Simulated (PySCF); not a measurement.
HO2P: a base run and its variants

Base input, run as `OMP_NUM_THREADS=1 python input.py` with PySCF 2.14:

```python
from pyscf import gto, scf, tdscf

mol = gto.M(
    atom='P 0.2567 0 -0.0011; O -0.3009 1.3397 0.0013; O -0.3009 -1.3397 0.0013; H 1.6625 0 -0.007',
    basis='sbkjc',
    ecp={'P': 'sbkjc', 'O': 'sbkjc'},
    charge=0,
    spin=0,
    verbose=3,
)
mf = scf.RHF(mol)
mf.kernel()
td = tdscf.TDA(mf)
td.nstates = 6
td.kernel()
td.analyze(verbose=3)
mf.dip_moment()
print('orbital energies (hartree):', mf.mo_energy[..., max(0, mol.nelec[1]-3):mol.nelec[0]+3].round(4))
```

Base result: E(SCF) = -38.072931 Eh, μ(SCF) = 3.78 D, first singlet excitations without spin–orbit coupling 5.81, 5.82, 7.06, 7.73, 8.83 eV. 

It ran on Arm Neoverse N1 (1 thread, shared host) in 1.3 s, peak memory 0.11 GiB.

Each row names what differs from the base; energies in brackets are changes from the base.

| change | result | wall time (s) |
| --- | --- | --- |
| geometry: coordinates × 1 → coordinates × 0.93 | E(SCF) = -37.984583 Eh (+2.4041 eV), μ(SCF) = 3.52 D, first singlet excitations without spin–orbit coupling 6.95, 6.98, 8.46, 9.17, 10.12 eV | 1.2 |
| density fitting: none → cc-pvdz-jkfit | E(SCF) = -38.072775 Eh (+0.0042 eV), μ(SCF) = 3.78 D, first singlet excitations without spin–orbit coupling 5.81, 5.82, 7.05, 7.73, 8.83 eV | 1.8 |
| cycle limit: 50 → 3 [unsound on purpose] | not converged: SCF | 1.2 |
| second-order solver: off → on | E(SCF) = -38.072931 Eh (+0.0000 eV), μ(SCF) = 3.78 D, first singlet excitations without spin–orbit coupling 5.81, 5.82, 7.06, 7.73, 8.83 eV | 1.4 |
| basis set: sbkjc → 6-31g; core potential: on → off | E(SCF) = -490.776583 Eh, μ(SCF) = 3.60 D, first singlet excitations without spin–orbit coupling 5.98, 6.05, 7.17, 7.78, 8.89 eV | 1.4 |
| electric field along z (a.u.): none → 0.005 | E(SCF) = -38.073047 Eh (-0.0032 eV), μ(SCF) = 3.78 D, first singlet excitations without spin–orbit coupling 5.80, 5.82, 7.05, 7.73, 8.83 eV | 1.2 |
| functional: none (Hartree–Fock) → m06; SCF type: RHF → RKS; step after the SCF: tda → analyze | E(SCF) = -38.843093 Eh, μ(SCF) = 3.25 D | 3 |
| basis set: sbkjc → jorge-dzp-dkh; core potential: on → off; spin-free X2C: off → on | E(SCF) = -491.975825 Eh, μ(SCF) = 3.10 D, first singlet excitations without spin–orbit coupling 6.92, 7.09, 8.03, 8.58, 9.45 eV | 4 |

Order these changes by how far they move the SCF energy from the base, largest first: (1) density fitting: none → cc-pvdz-jkfit; (2) electric field along z (a.u.): none → 0.005; (3) geometry: coordinates × 1 → coordinates × 0.93.

(3) +2.4041 eV, (1) +0.0042 eV, (2) -0.0032 eV.
